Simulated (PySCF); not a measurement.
**CCSD(T)/SBKJC (core potential) run of [CH3]− (SMILES [CH3-])**

Aim: the vertical ionisation energy of [CH3]− at CCSD(T)/SBKJC (core potential), from 2 runs. The job is set up through a Python script.

The results are computed with PySCF 2.14.0.

5 further runs of the same task are left out: 5 set aside as unsound or not needed.

## (1) The molecule

The species is [CH3]− (4 atoms), meant as a singlet with charge -1. SMILES: `[CH3-]`. The coordinates come from a GFN2-xTB relaxation.

Bond lengths: C1–H2 1.146 Å, C1–H3 1.147 Å, C1–H4 1.146 Å. Angles: H2–C1–H3 101.8°, H2–C1–H4 101.8°, H3–C1–H4 101.8°.

## (2) The energy at CCSD(T)/SBKJC (core potential)

Contents of job.py:

```python
from pyscf import gto, cc

mol = gto.M(
    atom=[
    ('C', (-0.165700, -0.175660, 0.295830)),
    ('H', (0.142150, 0.916260, 0.459990)),
    ('H', (-0.786170, -0.102480, -0.665750)),
    ('H', (0.809720, -0.638120, -0.090080)),
],
    basis='sbkjc',
    charge=-1,
    verbose=3,
    max_memory=1860,
    ecp={'C': 'sbkjc'},
)

calc0 = mol.RHF()
calc0.conv_tol = 1e-10
calc0.kernel()
if not calc0.converged:
    calc0 = calc0.newton().run(calc0.mo_coeff, calc0.mo_occ)

mycc = cc.CCSD(calc0)
mycc.kernel()
e_t = mycc.ccsd_t()
energy = mycc.e_tot + e_t
print('E = %.10f Eh' % energy)
```

Launch:

```
$ OMP_NUM_THREADS=1 python job.py
```

Output:

```text
converged SCF energy = -7.0800658901016
E(CCSD) = -7.190257789514693  E_corr = -0.1101918994130951
CCSD(T) correction = -0.00151042427381507
E = -7.1917682138 Eh
```

Run time: 0.85 s. Hardware: 1 thread of Arm Neoverse V1, shared host; peak memory 0.12 GiB.

## (3) Doublet neutral CH3

Contents of run.py:

```python
from pyscf import gto, scf, cc

mol = gto.M(
    atom=[
    ('C', (-0.165700, -0.175660, 0.295830)),
    ('H', (0.142150, 0.916260, 0.459990)),
    ('H', (-0.786170, -0.102480, -0.665750)),
    ('H', (0.809720, -0.638120, -0.090080)),
],
    basis='sbkjc',
    ecp={'C': 'sbkjc'},
    verbose=3,
    max_memory=1860,
    spin=1,
)

mf = scf.UHF(mol)
mf.conv_tol = 1e-10
mf.kernel()
if not mf.converged:
    mf = mf.newton().run(mf.mo_coeff, mf.mo_occ)

mycc = cc.CCSD(mf)
mycc.kernel()
e_t = mycc.ccsd_t()
energy = mycc.e_tot + e_t
print('E = %.10f Eh' % energy)
```

Launch:

```
$ OMP_NUM_THREADS=1 python run.py
```

Output:

```text
converged SCF energy = -7.12685405867726  <S^2> = 0.76025911  2S+1 = 2.0102329
E(UCCSD) = -7.218049285005014  E_corr = -0.09119522632775576
UCCSD(T) correction = -0.00089106809906576
E = -7.2189403531 Eh
```

Wall time 0.87 s (1 thread of Arm Neoverse V1, shared host); peak memory 0.12 GiB.

## (4) Results

Level: CCSD(T)/SBKJC (core potential).

| quantity | value |
| --- | --- |
| singlet [CH3]−: total energy | -7.19177 Eh |
| singlet [CH3]−: HOMO energy (Hartree–Fock orbitals) | -0.20 eV |
| singlet [CH3]−: LUMO energy (Hartree–Fock orbitals) | 15.54 eV |
| singlet [CH3]−: HOMO–LUMO gap (to an unbound level, set by the basis) | 15.75 eV |
| singlet [CH3]−: correlation energy | -111.7 mEh |
| singlet [CH3]−: (T) correction | -1.51 mEh |
| singlet [CH3]−: T1 diagnostic | 0.006 |
| doublet neutral CH3: total energy | -7.21894 Eh |
| doublet neutral CH3: dipole moment (Hartree–Fock density) | 0.92 D |
| doublet neutral CH3: HOMO energy (Hartree–Fock orbitals) (highest over α and β) | -12.21 eV |
| doublet neutral CH3: LUMO energy (Hartree–Fock orbitals) (lowest over α and β) | 2.37 eV |
| doublet neutral CH3: correlation energy | -92.1 mEh |
| doublet neutral CH3: (T) correction | -0.89 mEh |
| doublet neutral CH3: ⟨S²⟩ of the reference determinant | 0.760 |
| doublet neutral CH3: T1 diagnostic | 0.007 |
| vertical detachment energy (to the doublet neutral) | -0.739 eV |

**Reading.** The species is unbound against losing an electron at this level, by 0.74 eV (−17.1 kcal/mol); missing correlation or diffuse functions can give that sign where the real anion is bound. Mulliken charges (singlet [CH3]−) of the mean-field density run from -0.92 on C1 to -0.03 on H2. The triples (singlet [CH3]−) make up 1.4 % of the correlation energy. The triples (doublet neutral CH3) make up 1.0 % of the correlation energy.
